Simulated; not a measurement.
Reactions of C3H10N2, SMILES `CNCNC`.

Program: an electronic-structure code. Geometries: PBE0-D4/def2-TZVP. ΔE: electronic, gas phase. CCSD(T)/CBS adds triple-zeta CCSD(T) − MP2 to the extrapolated MP2 energy (def2 sets, frozen cores). This one scheme is used for every species, atoms too. No spin–orbit coupling; open shells (•) take unrestricted orbitals. Spin–orbit coupling would lower the free atoms: a little for C. One conformer a species, not always the lowest.

Task: Order these by ΔE at CCSD(T)/CBS, lowest first. (Best estimate.)
A. `CNCNC` → 3 C• + 10 H• + 2 N•
B. `CNCNC` → `CCNCN`
C. `CNCNC` + NH₃ → `CNCN` + CH₃NH₂

Result: B (-8.4 kcal/mol), C (+2.8 kcal/mol), A (+1326.9 kcal/mol).

Largest T1 diagnostic: 0.009, for `CNCN`.

Wall times of runs on species here: PBE0-D4/def2-TZVP vibrational analysis (3 runs), 7.5 s to 2.9 min each. They ran on 2 threads of AMD EPYC 7R13 or Arm Neoverse V1 (where recorded). Some shared hosts; development build.
